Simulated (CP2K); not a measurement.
# OH (SMILES [OH]) at PM3

Aim: the energy change on altering one bond length of OH at PM3, from 2 runs. 

The calculation is run with CP2K 2026.2.

5 further runs of the same task are left out: 1 that didn't finish, 4 set aside as unsound or not needed.

## Step 1: The structure to begin with

The species is OH (2 atoms), meant as a doublet with charge 0. SMILES: `[OH]`. Geometry: relaxed at GFN2-xTB.

Bond lengths: O1–H2 0.963 Å.

## Step 2: Energy and forces at PM3

The input, molecule.xyz:

```xyz
2

O      0.411770    -0.131830     0.212430
H     -0.411770     0.131830    -0.212430
```

The input, molecule.inp:

```
&GLOBAL
  PROJECT_NAME molecule
  RUN_TYPE ENERGY_FORCE
  PRINT_LEVEL MEDIUM
&END GLOBAL

&FORCE_EVAL
  METHOD QUICKSTEP
  &DFT
    MULTIPLICITY 2
    UNRESTRICTED_KOHN_SHAM T
    # Quickstep
    &QS
      METHOD PM3
      EPS_DEFAULT 1.0E-10
      &SE
        &COULOMB
          CUTOFF [angstrom] 50
          RC_RANGE [angstrom] 0
        &END COULOMB
        &EXCHANGE
          CUTOFF [angstrom] 50
          RC_RANGE [angstrom] 0
        &END EXCHANGE
      &END SE
    &END QS
    &POISSON
      PERIODIC NONE
      POISSON_SOLVER ANALYTIC
    &END POISSON
    &SCF
      SCF_GUESS ATOMIC
      EPS_SCF 1.0E-06
      MAX_SCF 150
      ADDED_MOS 2
      &DIAGONALIZATION
        ALGORITHM STANDARD
      &END DIAGONALIZATION
      &MIXING
        METHOD DIRECT_P_MIXING
        ALPHA 0.4
      &END MIXING
    &END SCF
    # extra output
    &PRINT
      &MOMENTS
        PERIODIC F
        REFERENCE COM
        MAX_MOMENT 1
      &END MOMENTS
      &MO ON
        ENERGIES T
        OCCUPATION_NUMBERS T
        NDIGITS 6
        &EACH
          QS_SCF 0
        &END EACH
        ADD_LAST NUMERIC
      &END MO
      &HIRSHFELD OFF
      &END HIRSHFELD
    &END PRINT
  &END DFT
  &SUBSYS
    # vacuum box
    &CELL
      ABC 10.8 10.3 10.4
      PERIODIC NONE
    &END CELL
    &TOPOLOGY
      COORD_FILE_NAME molecule.xyz
      COORD_FILE_FORMAT XYZ
      &CENTER_COORDINATES
      &END CENTER_COORDINATES
    &END TOPOLOGY
  &END SUBSYS
  &PRINT
    &FORCES ON
    &END FORCES
  &END PRINT
&END FORCE_EVAL
```

Launch:

```
OMP_NUM_THREADS=1 cp2k.psmp -i molecule.inp > molecule.out 2>&1
```

Standard output:

```text
CP2K| version string:                                       CP2K version 2026.2
[...]
 GLOBAL| Method name                                                        CP2K
[...]
 GLOBAL| Run type                                                   ENERGY_FORCE
[...]
 *** WARNING in qs_environment.F:2210 :: More added MOs requested than     ***
 *** available. The full set of unoccupied MOs will be used. Use           ***
 *** 'ADDED_MOS -1' to always use all available MOs and to get rid of this ***
[...]
                             - Atoms:                                          2
[...]
                             - Spherical basis functions:                      5
[...]
 Number of electrons:                                                          4
[...]
     1 P_Mix/Diag. 0.40E+00    0.0     0.59746549       -10.0745558925 -1.01E+01
[...]
    12 DIIS/Diag.  0.23E-06    0.0     0.00000027       -11.2862607871 -2.13E-11
  *** SCF run converged in    12 steps ***
  Core-core repulsion energy [eV]:                             70.01790378625473
  Core Hamiltonian energy [eV]:                              -497.36752584568251
  Two-electron integral energy [eV]:                          240.46969495444202
  Electronic energy [eV]:                                    -377.13267836846148
  Total energy [eV]:                                         -307.11477458220679
  Atomic reference energy [eV]:                               307.25760635983789
  Heat of formation [kcal/mol]:                                 3.29377930094321
[...]
 SE_DIPOLE| Moment [Debye]          1.20386510      -0.38542277       0.62106774
 SE_DIPOLE| Derivative [a.u.]       0.00000000       0.00000000       0.00000000
 ENERGY| Total FORCE_EVAL ( QS ) energy [hartree]            -11.286260787071830
 FORCES| Atomic forces [hartree/bohr]
 FORCES|   Atom     x               y               z               |f|
 FORCES|      1 -2.24153892E-02  7.17638671E-03 -1.15639826E-02   2.62235751E-02
 FORCES|      2  2.24153892E-02 -7.17638671E-03  1.15639826E-02   2.62235751E-02
 FORCES| Sum     0.00000000E+00  0.00000000E+00  0.00000000E+00
 FORCES| Total atomic force                                       0.00000000E+00
[...]
```

Wall time 0.4 s (1 thread of Arm Neoverse N1, shared host); peak memory 0.14 GiB.

## Step 3: The distorted shape, same level

The input, molecule.xyz:

```xyz
2

O      0.905873    -0.290019     0.467335
H     -0.411770     0.131830    -0.212430
```

The input, calc.inp:

```
&FORCE_EVAL
   METHOD QS
   &DFT
      MULTIPLICITY 2
      LSD T
      ! Quickstep
      &QS
         METHOD PM3
         EPS_DEFAULT 1.0E-10
         &SE
            &COULOMB
               CUTOFF [angstrom] 50
               RC_RANGE [angstrom] 0
            &END
            &EXCHANGE
               CUTOFF [angstrom] 50
               RC_RANGE [angstrom] 0
            &END
         &END
      &END
      ! no periodic images
      &POISSON
         PERIODIC NONE
         POISSON_SOLVER ANALYTIC
      &END
      ! self-consistent field
      &SCF
         SCF_GUESS ATOMIC
         EPS_SCF 1.0E-06
         MAX_SCF 150
         ADDED_MOS 2
         &DIAGONALIZATION
            ALGORITHM STANDARD
         &END
         &MIXING
            METHOD DIRECT_P_MIXING
            ALPHA 0.4
         &END
      &END
      ! extra output
      &PRINT
         &MOMENTS
            PERIODIC F
            REFERENCE COM
            MAX_MOMENT 1
         &END
         &MO ON
            ENERGIES T
            OCCUPATION_NUMBERS T
            NDIGITS 6
            &EACH
               QS_SCF 0
            &END
            ADD_LAST NUMERIC
         &END
         &HIRSHFELD OFF
         &END
      &END
   &END
   &SUBSYS
      &CELL
         ABC 11.3 10.4 10.7
         PERIODIC NONE
      &END
      &TOPOLOGY
         COORD_FILE_NAME molecule.xyz
         COORD_FILE_FORMAT XYZ
         &CENTER_COORDINATES
         &END
      &END
   &END
   &PRINT
      &FORCES ON
      &END
   &END
&END

&GLOBAL
   PROJECT calc
   RUN_TYPE ENERGY_FORCE
   PRINT_LEVEL MEDIUM
&END
```

Launch:

```
OMP_NUM_THREADS=1 cp2k.psmp -i calc.inp -o calc.out
```

Standard output:

```text
CP2K| version string:                                       CP2K version 2026.2
[...]
 GLOBAL| Method name                                                        CP2K
[...]
 GLOBAL| Run type                                                   ENERGY_FORCE
[...]
 *** WARNING in qs_environment.F:2210 :: More added MOs requested than     ***
 *** available. The full set of unoccupied MOs will be used. Use           ***
 *** 'ADDED_MOS -1' to always use all available MOs and to get rid of this ***
[...]
                             - Atoms:                                          2
[...]
                             - Spherical basis functions:                      5
[...]
 Number of electrons:                                                          4
[...]
     1 P_Mix/Diag. 0.40E+00    0.0     0.38983166       -10.2518075049 -1.03E+01
[...]
    31 DIIS/Diag.  0.22E-07    0.0     0.00000002       -11.1755434059 -1.62E-11
  *** SCF run converged in    31 steps ***
  Core-core repulsion energy [eV]:                             48.93156966739234
  Core Hamiltonian energy [eV]:                              -489.30396089121712
  Two-electron integral energy [eV]:                          272.54077959888889
  Electronic energy [eV]:                                    -353.03357109177261
  Total energy [eV]:                                         -304.10200142438026
  Atomic reference energy [eV]:                               307.25760635983789
  Heat of formation [kcal/mol]:                                72.76998431825068
[...]
 SE_DIPOLE| Moment [Debye]          1.25387577      -0.40143365       0.64686783
 SE_DIPOLE| Derivative [a.u.]       0.00000000       0.00000000       0.00000000
 ENERGY| Total FORCE_EVAL ( QS ) energy [hartree]            -11.175543405930462
 FORCES| Atomic forces [hartree/bohr]
 FORCES|   Atom     x               y               z               |f|
 FORCES|      1 -7.04220357E-02  2.25459137E-02 -3.63303528E-02   8.23861388E-02
 FORCES|      2  7.04220357E-02 -2.25459137E-02  3.63303528E-02   8.23861388E-02
 FORCES| Sum     0.00000000E+00  0.00000000E+00  0.00000000E+00
 FORCES| Total atomic force                                       0.00000000E+00
[...]
```

Wall time 0.46 s (1 thread of Arm Neoverse N1, shared host); peak memory 0.14 GiB.

## Step 4: Summary of results

Level: PM3.

```
                                                         quantity          value
                                        first shape: total energy   -11.28626 Eh
                                       first shape: dipole moment         1.41 D
                  first shape: HOMO energy (highest over α and β)      -12.53 eV
                   first shape: LUMO energy (lowest over α and β)       -0.75 eV
           first shape: heat of formation at this unrelaxed shape   3.3 kcal/mol
                            first shape: largest force on an atom     1.348 eV/Å
                                    distorted shape: total energy   -11.17554 Eh
                                   distorted shape: dipole moment         1.47 D
              distorted shape: HOMO energy (highest over α and β)      -12.19 eV
               distorted shape: LUMO energy (lowest over α and β)       -0.41 eV
       distorted shape: heat of formation at this unrelaxed shape  72.8 kcal/mol
                        distorted shape: largest force on an atom     4.236 eV/Å
energy change with the O1–H2 bond stretched from 0.963 to 1.541 Å       3.013 eV
```

**Reading.** With the O1–H2 bond stretched from 0.963 to 1.541 Å the energy rises by 3.01 eV (69 kcal/mol). The first shape isn't relaxed at this level, so the change isn't measured from a minimum. The largest force (first shape) is 1.35 eV/Å: the shape isn't a stationary point for this species at this level.
